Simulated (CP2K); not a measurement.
# SVWN5/def2-TZVPP run of CH4 (SMILES C)

What is the vertical singlet–triplet gap of CH4 at SVWN5/def2-TZVPP? 

Program for the calculation: CP2K 2026.2.

1 further run of the same task is left out (set aside as unsound or not needed).

### 1 The system as given

The species is CH4 (5 atoms), meant as a singlet with charge 0. SMILES: `C`. The shape is that of a PBE0-D4/def2-TZVP optimisation.

Bond lengths: C1–H2 1.090 Å, C1–H3 1.090 Å, C1–H4 1.090 Å, C1–H5 1.090 Å. Angles: H2–C1–H3 109.5°, H2–C1–H4 109.5°, H2–C1–H5 109.5°, H3–C1–H4 109.5°, H3–C1–H5 109.5°, H4–C1–H5 109.5°.

### 2 The energy at SVWN5/def2-TZVPP

molecule.xyz

```xyz
5

C      0.000000     0.000000     0.000000
H      0.159000    -0.243200     1.050200
H     -1.006700     0.395200    -0.132900
H      0.119700    -0.899500    -0.603300
H      0.728100     0.747400    -0.313900
```

molecule.inp

```
&GLOBAL
  PROJECT molecule
  RUN_TYPE ENERGY
  PRINT_LEVEL MEDIUM
&END

&FORCE_EVAL
  METHOD QUICKSTEP
  &DFT
    BASIS_SET_FILE_NAME ./def2_tzvpp.basis
    POTENTIAL_FILE_NAME POTENTIAL
    CHARGE 0
    MULTIPLICITY 1
    &QS
      METHOD GAPW
      EPS_DEFAULT 1.0E-10
    &END
    &MGRID
      CUTOFF 280
      REL_CUTOFF 50
      NGRIDS 4
    &END
    &POISSON
      PERIODIC NONE
      POISSON_SOLVER MULTIPOLE
    &END
    &SCF
      SCF_GUESS ATOMIC
      EPS_SCF 1.0E-07
      MAX_SCF 150
      ADDED_MOS 3
      &DIAGONALIZATION
        ALGORITHM STANDARD
      &END
      &MIXING
        METHOD PULAY_MIXING
        ALPHA 0.4
        NBUFFER 4
      &END
    &END
    &XC
      &XC_FUNCTIONAL
        &LDA_X
        &END
        &LDA_C_VWN
        &END
      &END
    &END
    &PRINT
      &MOMENTS
        PERIODIC F
        REFERENCE COM
        MAX_MOMENT 1
      &END
      &MO ON
        ENERGIES T
        OCCUPATION_NUMBERS T
        NDIGITS 6
        &EACH
          QS_SCF 0
        &END
        ADD_LAST NUMERIC
      &END
      &LOWDIN ON
      &END
      &HIRSHFELD OFF
      &END
    &END
  &END
  &SUBSYS
    &CELL
      ABC [angstrom] 8.7 8.6 8.7
      PERIODIC NONE
    &END
    &TOPOLOGY
      COORD_FILE_NAME molecule.xyz
      COORD_FILE_FORMAT XYZ
      &CENTER_COORDINATES
      &END
    &END
    &KIND C
      BASIS_SET def2-TZVPP
      POTENTIAL ALL
      LEBEDEV_GRID 194
      RADIAL_GRID 100
    &END
    &KIND H
      BASIS_SET def2-TZVPP
      POTENTIAL ALL
      LEBEDEV_GRID 194
      RADIAL_GRID 100
    &END
  &END
&END
```

On the command line:

```console
$ OMP_NUM_THREADS=1 cp2k.psmp -i molecule.inp -o molecule.out
```

Standard output:

```text
CP2K| version string:                                       CP2K version 2026.2
[...]
 GLOBAL| Method name                                                        CP2K
[...]
 GLOBAL| Run type                                                         ENERGY
[...]
 DFT| Spin restricted Kohn-Sham (RKS) calculation                            RKS
 DFT| Multiplicity                                                             1
[...]
 DFT| Charge                                                                   0
[...]
 FUNCTIONAL| LDA_X:
[...]
 FUNCTIONAL| LDA_C_VWN:
[...]
 QS| Method:                                                                GAPW
[...]
 QS| Density cutoff [a.u.]:                                                140.0
[...]
 QS| Relative density cutoff [a.u.]:                                        25.0
[...]
                             - Atoms:                                          5
[...]
                             - Spherical basis functions:                     87
[...]
 Number of electrons:                                                         10
[...]
     1 NoMix/Diag. 0.40E+00    0.3     0.33794617       -40.0280067017 -4.00E+01
[...]
    16 Pulay/Diag. 0.40E+00    0.3     0.00000004       -40.1177768982  1.16E-07
  *** SCF run converged in    16 steps ***
[...]
  Overlap energy of the core charge distribution:               0.00000354287363
  Self energy of the core charge distribution:                -34.75464245452878
  Core Hamiltonian energy:                                     -5.29060791199518
  Hartree energy:                                              13.92112661968480
  Exchange-correlation energy:                                 -3.16266564327894
[...]
                     Mulliken Population Analysis
 #  Atom  Element  Kind  Atomic population                           Net charge
       1     C        1          6.558417                             -0.558417
       2     H        2          0.860283                              0.139717
       3     H        2          0.860334                              0.139666
       4     H        2          0.860471                              0.139529
       5     H        2          0.860495                              0.139505
 # Total charge                             10.000000                 -0.000000
[...]
  Dipole moment [Debye]
    X= -0.4858521E-03 Y= -0.2248857E-03 Z=  0.7962343E-03  Total=      0.0009595
 ENERGY| Total FORCE_EVAL ( QS ) energy [hartree]            -40.117776898213890
[...]
```

Wall time 6.3 s (1 thread of Arm Neoverse V2, shared host); peak memory 0.51 GiB.

### 3 The triplet at the same level

run.inp

```
&FORCE_EVAL
  METHOD QUICKSTEP
  &DFT
    BASIS_SET_FILE_NAME ./def2_tzvpp.basis
    POTENTIAL_FILE_NAME POTENTIAL
    CHARGE 0
    MULTIPLICITY 3
    UNRESTRICTED_KOHN_SHAM T
    &QS
      METHOD GAPW
      EPS_DEFAULT 1.0E-10
    &END
    &MGRID
      CUTOFF 280
      REL_CUTOFF 50
      NGRIDS 4
    &END
    &POISSON
      PERIODIC NONE
      POISSON_SOLVER MULTIPOLE
    &END
    &SCF
      SCF_GUESS ATOMIC
      EPS_SCF 1.0E-06
      MAX_SCF 50
      &OT ON
        MINIMIZER DIIS
        PRECONDITIONER FULL_SINGLE_INVERSE
      &END
      &OUTER_SCF
        EPS_SCF 1.0E-06
        MAX_SCF 5
      &END
    &END
    &XC
      &XC_FUNCTIONAL
        &LDA_X
        &END
        &LDA_C_VWN
        &END
      &END
    &END
    &PRINT
      &MOMENTS
        PERIODIC F
        REFERENCE COM
        MAX_MOMENT 1
      &END
      &MO_CUBES
        NLUMO 3
        NHOMO -1
        WRITE_CUBE F
      &END
      &LOWDIN ON
      &END
      &HIRSHFELD OFF
      &END
    &END
  &END
  &SUBSYS
    &CELL
      ABC [angstrom] 8.7 8.6 8.7
      PERIODIC NONE
    &END
    &COORD
      C      0.000000     0.000000     0.000000
      H      0.159000    -0.243200     1.050200
      H     -1.006700     0.395200    -0.132900
      H      0.119700    -0.899500    -0.603300
      H      0.728100     0.747400    -0.313900
    &END
    &TOPOLOGY
      &CENTER_COORDINATES
      &END
    &END
    &KIND C
      BASIS_SET def2-TZVPP
      POTENTIAL ALL
      LEBEDEV_GRID 194
      RADIAL_GRID 100
    &END
    &KIND H
      BASIS_SET def2-TZVPP
      POTENTIAL ALL
      LEBEDEV_GRID 194
      RADIAL_GRID 100
    &END
  &END
&END
&GLOBAL
  PROJECT run
  RUN_TYPE ENERGY
  PRINT_LEVEL MEDIUM
&END
```

On the command line:

```console
$ OMP_NUM_THREADS=1 cp2k.psmp -i run.inp -o run.out
```

Standard output:

```text
CP2K| version string:                                       CP2K version 2026.2
[...]
 GLOBAL| Method name                                                        CP2K
[...]
 GLOBAL| Run type                                                         ENERGY
[...]
 DFT| Spin unrestricted (spin-polarized) Kohn-Sham calculation               UKS
 DFT| Multiplicity                                                             3
[...]
 DFT| Charge                                                                   0
[...]
 FUNCTIONAL| LDA_X:
[...]
 FUNCTIONAL| LDA_C_VWN:
[...]
 QS| Method:                                                                GAPW
[...]
 QS| Density cutoff [a.u.]:                                                140.0
[...]
 QS| Relative density cutoff [a.u.]:                                        25.0
[...]
                             - Atoms:                                          5
[...]
                             - Spherical basis functions:                     87
[...]
 Number of electrons:                                                          6
[...]
     1 OT DIIS     0.80E-01    0.5     0.25411300       -38.2880572400 -3.83E+01
[...]
    31 OT DIIS     0.80E-01    0.6     0.00000086       -39.7320079510 -4.74E-12
  *** SCF run converged in    31 steps ***
[...]
  Overlap energy of the core charge distribution:               0.00000354287363
  Self energy of the core charge distribution:                -34.75464245452878
  Core Hamiltonian energy:                                     -5.31889144818272
  Hartree energy:                                              14.20139392453394
  Exchange-correlation energy:                                 -3.01681593606803
[...]
                     Mulliken Population Analysis
 #  Atom  Element  Kind  Atomic population (alpha,beta) Net charge  Spin moment
       1     C        1         1.832000     2.759250     1.408749    -0.927250
       2     H        2         1.040957     0.310344    -0.351301     0.730612
       3     H        2         1.040301     0.310413    -0.350714     0.729888
       4     H        2         1.044401     0.309982    -0.354384     0.734419
       5     H        2         1.042341     0.310010    -0.352351     0.732330
 # Total charge and spin        6.000000     4.000000     0.000000     2.000000
[...]
  Dipole moment [Debye]
    X= -0.1190036E-02 Y=  0.5454135E-02 Z=  0.5768817E-03  Total=      0.0056122
[...]
 HOMO - LUMO gap [eV] :    0.091576
 ENERGY| Total FORCE_EVAL ( QS ) energy [hartree]            -39.732007951016904
[...]
```

Run time: 2.3 min. Hardware: 1 thread of Arm Neoverse V2, shared host; peak memory 0.42 GiB.

### 4 Results

Level: SVWN5/def2-TZVPP.

| quantity | value |
| --- | --- |
| singlet: total energy | -40.11778 Eh |
| singlet: dipole moment | 0.00 D |
| singlet: HOMO energy | -9.45 eV |
| singlet: LUMO energy | 0.91 eV |
| singlet: HOMO–LUMO gap | 10.36 eV |
| triplet: total energy | -39.73201 Eh |
| triplet: dipole moment | 0.01 D |
| triplet: HOMO energy (highest over α and β) | -1.10 eV |
| triplet: ⟨S²⟩ | 2.001 |
| vertical energy of the triplet above the singlet | 10.497 eV |

**Reading.** At this shape the triplet lies 10.50 eV (1013 kJ/mol) above the singlet.
